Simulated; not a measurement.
The same path of BClH3N + H2 (8 atoms, charge 0, multiplicity 1) was run twice with different band settings. Lost on the way: B1–Cl2, H7–H8. Made: B1–H7, Cl2–H8.

Level of theory: RKS B3LYP-D4/def2-SVP.

Relaxed end points:

```xyz
8
Properties=species:S:1:pos:R:3
B 0.095 -0.477 -0.293
Cl 0.039 -0.558 1.488
N 1.319 -0.484 -0.945
H 2.211 -0.531 -0.463
H 1.389 -0.435 -1.955
H -0.938 -0.416 -0.906
H -0.028 3.165 1.822
H -0.046 2.405 1.849
```

```xyz
8
Properties=species:S:1:pos:R:3
B 0.057 0.478 -0.491
Cl 0.120 0.368 2.958
N 1.257 -0.066 -0.923
H 1.318 -0.964 -1.388
H 2.156 0.382 -0.787
H -0.978 -0.111 -0.674
H 0.071 1.559 0.058
H 0.039 1.025 1.844
```

Common settings: movable images 7; climbing image yes; spring 5.0 eV/Å²; optimiser quadratic models (default); start path through a guess of the saddle point; iteration limit 60; end points relaxed.

| run | force threshold |
| --- | --- |
| 1 | 0.05 eV/Å |
| 2 | 0.5 eV/Å |

**Question.** What does each run give, and how far can it be trusted?

**Answer.** Run 1: converged after 45 iterations, highest image 1.824 eV above the first end. The profile has 2 maxima (images 2, 5) with wells between them (image 4): this band takes more than one step, which may be the mechanism or a detour left from its start path. Neighbouring images differ by up to 1.6 eV, so the band resolves the path poorly. A vibrational analysis at the climbing image gives one clearly imaginary mode, 800i cm⁻¹: a first-order saddle point.
Run 2: converged after 9 iterations, highest image 2.183 eV above the first end. The threshold of 0.5 eV/Å is loose, so the images may lie well off the minimum-energy path. The order of the stationary point at the top wasn't checked.
The orbitals stay closed-shell, which can raise the energy where a bond breaks towards radicals; this wasn't checked here.

Wall time of the runs: B3LYP-D4/def2-SVP relaxation (2 runs, 8 atoms), 20 to 40 s each; B3LYP-D4/def2-SVP vibrational analysis, 68 s; B3LYP-D4/def2-SVP path search (2 runs, 8 atoms), 2.4 to 10 min each. They ran on one thread of Arm Neoverse V1. Launch command: `dft run input.yaml --threads 1 --pin off --max-ram 2048MiB --backend cpu --events-out ev --progress --plain --runs-dir out`. The times give a sense of scale, and aren't a controlled comparison. The hosts were shared, so the times are rough. The program was a development build.
